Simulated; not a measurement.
Born–Oppenheimer molecular dynamics of C$_{2}$H$_{2}$ClNO (7 atoms, charge 0, multiplicity 1). It starts from a relaxed structure.

Level of theory: RKS PBE/6-31G.

* ensemble: NVE (velocity Verlet)
* time step: 1 fs
* steps asked: 163
* starting velocities drawn for: 300 K
* seed: 828234

First frame:

```xyz
7
Properties=species:S:1:pos:R:3
N -0.847 1.011 0.540
C -0.029 0.055 0.357
Cl 0.854 -0.890 1.698
C 0.300 -0.405 -1.036
O 1.081 -1.325 -1.312
H -1.051 1.302 1.509
H -0.247 0.184 -1.802
```

How far do the bonds stretch over the last three quarters of this one trajectory? (Pairs bonded in most of those frames.)


```csv
bond,mean (Å),spread (Å),shortest,longest
N1–C2,1.273,0.031,1.23,1.32
N1–H6,1.034,0.016,1.01,1.06
C2–Cl3,1.862,0.042,1.80,1.94
C2–C4,1.505,0.012,1.48,1.53
C4–O5,1.240,0.017,1.21,1.27
C4–H7,1.113,0.029,1.07,1.15
```

Mean temperature of the second half: 148 K. The conserved energy stayed within 0.75 meV per atom of its start (net change 0.4 meV per atom), so the integration is sound. Over the second half the temperature averaged 0.49 of the 300 K drawn at the start: a run that starts near a minimum puts about half its kinetic energy into the potential. A run of 0.16 ps of so small a system gives no equilibrium averages. Limits of this set-up: no polarisation functions.

Time of the run: 5.6 min on 1 thread of Arm Neoverse V2 (shared host), peak memory 0.095 GiB.
